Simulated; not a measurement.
The gradient vanishes at this geometry of SiH3F (point group C2v).

```xyz
5

Si     0.0000     0.0573     0.0000
H      1.5130    -0.0276     0.0000
H      0.0000     1.5981     0.0000
H     -1.5130    -0.0276     0.0000
F      0.0000    -1.6003     0.0000
```
Charge 0, spin multiplicity 1.

### Question
A frequency calculation with PBE/def2-TZVP, restricted as run follows. What does it show?

### Answer
First-order saddle, 1013i cm⁻¹. Vibrational wavenumbers (cm⁻¹): 1013i, 723, 791, 840, 1095, 1260, 1916, 2021, 2071. The lowest imaginary mode moves mainly H3, H2, H4. Stepping along it and relaxing lowers the energy by 61.4 kcal/mol: the bonds are kept, in a shape that is tetrahedral (that point against this one: H–Si 1.49 against 1.52/1.54 Å; corresponding bond angles differing by up to 72°), and the point group is then C3v (minimum).
